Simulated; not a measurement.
Input for the program: U-CCSD(T)/aug-cc-pV(D+d)Z on LiCl, a point of a bond scan (R = 1.815 Å). Files ending in .json are basis or fitting sets from the Basis Set Exchange.

Input:
```yaml
crystal:
  periodic: [false, false, false]
  atoms:
    - {symbol: Li, position_ang: [-0.00000000, -0.00000000, -1.71432359]}
    - {symbol: Cl, position_ang: [0.00000000, 0.00000000, 0.10084256]}
basis:
  gaussian:
    orbitals: aug-cc-pV_D+d_Z.json
correlation: {method: ccsd_t, electrons: outside_noble_gas}
scf: {omitted_lower_state_checks: [cluster_reference]}
magnetization: {spin_polarized: true, initial_magnetization: 0}
```

Program output:

```
WARN dft: RAYON_NUM_THREADS=1 ignored (pool sized by the plan → 1); use --threads N
Functional definition: HF
these checks for a lower state are left out or cut short: cluster_reference
integrals: 0.03 GiB planned
498 factors; integrals over basis functions are off by at most 3.4e-4 eV
mean field: 0.11 GiB planned
mean field evaluation 1: about -12707.5168 eV, gradient 1.1e1 eV
mean field evaluation 2: about -12707.5491 eV, gradient 1.1e1 eV
mean field evaluation 4: about -12708.3765 eV, gradient 3.5e-1 eV
mean field evaluation 8: about -12708.3785 eV, gradient 5.6e-4 eV
mean field -12708.37852213 eV, -467.0242966400 hartree, gradient 3.6e-6 eV, S^2 0.000000; 0 other end points of the search recorded, 0 dependent functions left out
6 core orbitals not correlated
reference -12708.37852213 eV, -467.0242966400 hartree; 4, 4 occupied and 45, 45 virtual orbitals, 498 factors
second order -4.36374893 eV of doubles, -0.00000000 eV of singles
coupled cluster: 0.13 GiB planned
cycle   1  -4.64813217 eV  change   -2.8e-1 eV  update   3.5e-2
cycle   2  -4.71398635 eV  change   -6.6e-2 eV  update   1.0e-2
cycle   3  -4.72567111 eV  change   -1.2e-2 eV  update   4.2e-3
cycle   4  -4.72544531 eV  change    2.3e-4 eV  update   1.1e-3
cycle   5  -4.72501392 eV  change    4.3e-4 eV  update   4.4e-4
cycle   6  -4.72494744 eV  change    6.6e-5 eV  update   1.6e-4
cycle   7  -4.72497542 eV  change   -2.8e-5 eV  update   4.5e-5
cycle   8  -4.72498285 eV  change   -7.4e-6 eV  update   1.7e-5
cycle   9  -4.72498170 eV  change    1.1e-6 eV  update   4.9e-6
perturbative correction -0.11648243 eV, -0.0042806505 hartree
Total energy: -12713.21998627 eV, -467.2022171653 hartree
Checks for a lower state left out: cluster_reference
```

The run converged.

Cost: around 0.6 core-seconds (rough).
